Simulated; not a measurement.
Results of revPBE (PAW) for rutile TiO2.

Numerical settings: plane-wave cutoff 520 eV, 8×8×12 k mesh (along the axes of the cell as run), Fermi–Dirac smearing 0.01 eV, no spin polarisation, scalar-relativistic PAW data made under PBE.

Properties against volume:

Shape and atoms are relaxed at each volume within the rutile symmetry (P4_2/mnm). Polar distortions, to which stretched rutile TiO2 is prone under PBE-type functionals, are thus left out.

```csv
V (Å³/atom),P (GPa),direct gap at Γ (eV),c (Å),a (Å)
10.407,8.62,1.890,2.955,4.597
10.624,4.03,1.875,2.966,4.636
10.841,0.01,1.869,2.976,4.676
11.058,-3.50,1.872,2.984,4.716
11.275,-6.51,1.885,2.991,4.756
```

The gap at Γ does not follow one straight line over these volumes.
